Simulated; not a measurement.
We consider CsCl-type TlCl, described by r²SCAN+rVV10 (PAW).

Settings: plane-wave cutoff 560 eV, 10×10×10 k mesh, Fermi–Dirac smearing 0.01 eV, scalar-relativistic PAW data made under PBE.

Properties against volume:

```
V (Å³/atom)  P (GPa)  direct gap at Γ (eV)  smallest gap on the k mesh (eV)
-----------  -------  --------------------  -------------------------------
25.659          2.30                10.087                            2.195
26.205          1.44                10.037                            2.254
26.751          0.68                 9.988                            2.311
27.297          0.00                 9.940                            2.364
27.843         -0.60                 9.893                            2.415
28.389         -1.13                 9.846                            2.463
28.935         -1.61                 9.721                            2.508
```

The fundamental gap (2.36 eV at the equilibrium volume, with added k points) lies elsewhere than Γ–Γ.

Spin–orbit coupling is not included; with these elements it can move the gap by several tenths of an eV or more.
